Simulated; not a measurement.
**BH3N: relaxed scan of one distance from a Python script**

The task is a relaxed scan of one distance, for BH3N.

All numbers are computed with an electronic-structure code, driven from Python. Level of theory: PBE0+D3(BJ)/def2-SVP.

**1. The system**

Bond lengths: B1–N2 1.572 Å, B1–H3 1.132 Å, N2–H4 0.966 Å, N2–H5 1.037 Å. Angles: B1–N2–H4 107.6°, B1–N2–H5 108.3°, H4–N2–H5 107.9°, N2–B1–H3 117.8°.

The script holds or builds the structure itself.

**2. Script**

bh3n_relaxed_scan.py reads:

```python
"""Relaxed scan of one distance in BH3N."""

from dataclasses import dataclass

import dft as az
from ase import Atoms
import numpy as np


@dataclass
class Options:
    basis: str = "def2-SVP"
    xc: str = "pbe0"
    vdw: str = "d3bj"


opts = Options()


def main() -> None:
    atoms = Atoms(["B", "N", "H", "H", "H"], positions=[
        (0.6206, -0.3719, 0.6725),
        (-0.0912, 0.3544, -0.5259),
        (0.6064, -1.5041, 0.6884),
        (-1.0152, 0.0723, -0.531),
        (-0.0708, 1.3756, -0.3455),
    ])
    mol = az.Crystal.molecule_from_ase(atoms)

    base = mol.calculation()
    base = base.basis(gaussian=opts.basis)
    base = base.functional(opts.xc, dispersion=opts.vdw)
    base = base.spin("collinear", total=1)
    base = base.scf(lower_state_search="off")
    symbols = [site.symbol for site in mol.cartesian_sites]
    pairs = [(0, 1), (0, 2), (1, 3), (1, 4)]
    print("held (A)   E (eV)        ", "  ".join(f"{symbols[i]}{i}-{symbols[j]}{j}" for i, j in pairs))
    for length in [1.45, 1.57, 1.7, 1.89, 2.12]:
        summary = base.relax(constraints=[az.DistanceConstraint((0, 1), at=length)], force_tolerance=0.02, max_steps=60).run().report
        xyz = np.array(summary["positions_ang"])
        print(f"{length:6.2f} {summary['free_energy_ev']:14.5f}  ", "  ".join(f"{np.linalg.norm(xyz[i] - xyz[j]):.3f}" for i, j in pairs))


if __name__ == "__main__":
    main()
```

**3. Running it**

On the command line:

```
python bh3n_relaxed_scan.py
```

Log:

```text
held (A)   E (eV)         B0-N1  B0-H2  N1-H3  N1-H4
DeckWarning: relax.constraints: the input's atoms, or those drawn, lie off the distances that are held; a relaxation that starts there is brought onto them ahead of its first SCF, by positions alone, an atom by 6.09e-2 Å at the most. With the symmetry [...]
  1.45    -2209.47941   1.450  1.208  1.015  1.012
  1.57    -2208.98434   1.570  1.208  1.013  1.011
  1.70    -2208.22326   1.700  1.209  1.014  1.012
  1.89    -2207.09669   1.890  1.211  1.021  1.019
  2.12    -2205.92283   2.120  1.214  1.028  1.025
```

(Warnings from the package without file and line, shortened, repeats left out.)

Wall time 28 s (1 thread of Arm Neoverse V2, shared host); peak memory 0.17 GiB.

**4. The engine's runs**

The 5 runs, in the order started:

```
run  distance (Å)  energy from run 1 (eV)  <S²>  SCF cycles in all  CPU time (s)
  1          1.45                  0.0000  0.75                 68           5.6
  2          1.57                  0.4951  0.75                 72           6.2
  3          1.70                  1.2561  0.76                 69           5.7
  4          1.89                  2.3827  0.75                 69           5.7
  5          2.12                  3.5566  0.76                 61           4.5
```

**5. Path of the relaxation of run 1**

Relaxation path:

```
step  E - E(step 1) (eV)  largest force component (eV/Å)
   1              0.0000                          2.8978
   2             -0.2618                          1.0773
   3             -0.3655                          0.6741
   4             -0.4377                          0.1959
   5             -0.4453                          0.2123
   6             -0.4490                          0.3564
   7             -0.4532                          0.0346
   8             -0.4532                          0.0081
```

Step 1 is the start.

Before: Bond lengths: B1–N2 1.572 Å, B1–H3 1.132 Å, N2–H4 0.966 Å, N2–H5 1.037 Å. Angles: B1–N2–H4 107.6°, B1–N2–H5 108.3°, H4–N2–H5 107.9°, N2–B1–H3 117.8°.

After: Bond lengths: B1–N2 1.450 Å, B1–H3 1.208 Å, N2–H4 1.015 Å, N2–H5 1.012 Å. Angles: B1–N2–H4 123.1°, B1–N2–H5 122.6°, H4–N2–H5 114.3°, N2–B1–H3 123.9°.

**6. How the relaxation of run 5 went**

Relaxation path:

| step | energy from step 1 (eV) | largest force component (eV/Å) |
| --- | --- | --- |
| 1 | 0.0000 | 6.6838 |
| 2 | -0.9562 | 1.5697 |
| 3 | -1.0050 | 0.5439 |
| 4 | -1.0406 | 0.1517 |
| 5 | -1.0418 | 0.0759 |
| 6 | -1.0434 | 0.0122 |

Step 1 is the start.

Before: Bond lengths: B1–N2 1.572 Å, B1–H3 1.132 Å, N2–H4 0.966 Å, N2–H5 1.037 Å. Angles: B1–N2–H4 107.6°, B1–N2–H5 108.3°, H4–N2–H5 107.9°, N2–B1–H3 117.8°.

After: Bond lengths: B1–H3 1.214 Å, N2–H4 1.028 Å, N2–H5 1.025 Å. Angles: H4–N2–H5 104.9°.

**7. Outcome**

```
                  quantity     value
             runs compared         5
           range of energy  3.557 eV
lowest point, distance (Å)      1.45
```

**Reading.** The lowest point is at the first value of the scan; the highest lies 3.557 eV above it. The distance scanned is the script's pair 0, 1. Run 1: The relaxation took 7 moves; the largest shift is 0.303 Å, of atom 2 (N). Run 5: The relaxation took 5 moves; the largest shift is 0.288 Å, of atom 2 (N). The energies are electronic: no zero-point or thermal terms, and the basis set is short of its limit. The species is open-shell (spin multiplicity 2).
